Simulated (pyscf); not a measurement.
Optimised with ωB97X-D3(BJ)/def2-SVP in PySCF. MP2 and CC: frozen core, UHF for open shells. ΔMP2 is the change of the MP2 total energy from the triple- to the quadruple-zeta basis.

Question: What is the homolytic dissociation enthalpy (298 K, CCSD(T)/def2-TZVPP + ΔMP2(QZVPP)) of the C–S bond of H₂C=CH–SH, to •HC=CH₂ + SH•?

Answer: C–S to •HC=CH₂ + SH•: 359.5 kJ/mol. The radicals are drawn with the spin at the cut bond; how far it spreads was not checked. Other isomers of •HC=CH₂ were not searched in full and may lie lower. The CCSD(T) − MP2 part came from the unnamed code, without density fitting, on the same reference. A UHF reference is spin-contaminated (<S²> up to 0.96), which harms MP2 most. Left out: the spin-orbit lowering of SH.
